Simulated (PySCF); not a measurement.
Cards and structures have been mixed up. Pair them.

Structures:
1. `CC(=O)c1ccccc1`
2. `O1[SiH2]O[SiH2]O[SiH2]1`
3. `C(/C#C)=C(/Cl)F`
4. `C=N[Si@H](F)P`

Card P (geometry GFN2-xTB):
- Rotational constants A, B, C: 2.456, 2.451, 1.286 GHz
- Static isotropic polarisability (wB97X-D/def2-SVPD): 72.7 au
- Dipole moment (wB97X-D/def2-SVPD): 0.00 D by symmetry (numerical residue 0.01 D)
- Lowest singlet excitation (TDDFT wB97X-D/def2-SVPD): 7.58 eV (163 nm, f = 0.064)
- Point group: D3h

Card Q (geometry GFN2-xTB):
* Rotational constants A, B, C: 3.724, 1.234, 0.933 GHz
* Static isotropic polarisability (wB97X-D/def2-SVPD): 94.0 au
* Lowest singlet excitation (TDDFT wB97X-D/def2-SVPD): 3.98 eV (311 nm, f = 0.000)
* Lowest triplet excitation (Tamm–Dancoff) (TDA wB97X-D/def2-SVPD): 3.52 eV
* Strongest line among the 8 lowest singlet transitions (TDDFT wB97X-D/def2-SVPD): S6 at 6.86 eV (181 nm, f = 0.514)
* Point group: Cs
* HOMO energy (wB97X-D/def2-SVPD): -9.33 eV

Card R (geometry PBE0-D3(BJ)/def2-SVP):
- Rotational constants A, B, C: 4.091, 2.153, 1.540 GHz
- Point group: C1
- Dipole moment (PBE0-D3(BJ)/def2-SVP): 3.14 D

Card S (geometry PBE0-D3(BJ)/def2-SVP):
* Rotational constants A, B, C: 4.998, 2.036, 1.447 GHz
* Point group: Cs
* Dipole moment (PBE0-D3(BJ)/def2-SVP): 0.63 D

Each SMILES stands for a single optimised conformer of the isolated species, non-relativistic unless stated; the electronic structure was computed with PySCF and density fitting.

**Question.** Which card belongs to which structure?

**Answer.** P = 2, Q = 1, R = 4, S = 3. What ties each card to its structure:
- 1 (card Q), C8H8O, monoisotopic mass 120.1 u, 9 heavy atoms: an asymmetric top with C = 0.933 GHz, the lowest such constant on the cards; polarisability 94.0 au for 64 electrons.
- 2 (card P), H6O3Si3, monoisotopic mass 138.0 u, 6 heavy atoms: point group D3h; an oblate symmetric top (constants that symmetry makes equal differ by optimisation noise) with C = 1.286 GHz; polarisability 72.7 au for 72 electrons; a dipole under 0.05 D.
- 3 (card S), C4H2ClF, monoisotopic mass 104.0 u, 6 heavy atoms: an asymmetric top with C = 1.447 GHz; dipole 0.63 D.
- 4 (card R), CH5FNPSi, monoisotopic mass 109.0 u, 5 heavy atoms: point group C1; an asymmetric top with C = 1.540 GHz, the highest such constant on the cards; dipole 3.14 D.

Wall time of the runs: PBE0-D3(BJ)/def2-SVP geometry optimisation (2 runs, 8 to 10 atoms), 20 to 51 s each; TDDFT wB97X-D/def2-SVPD (2 runs, 12 to 17 atoms), 27 s to 1.7 min each. They ran on one thread of Arm Neoverse V1 or Arm Neoverse V2 (where recorded). The times give a sense of scale, and aren't a controlled comparison. Some hosts were shared with other jobs.
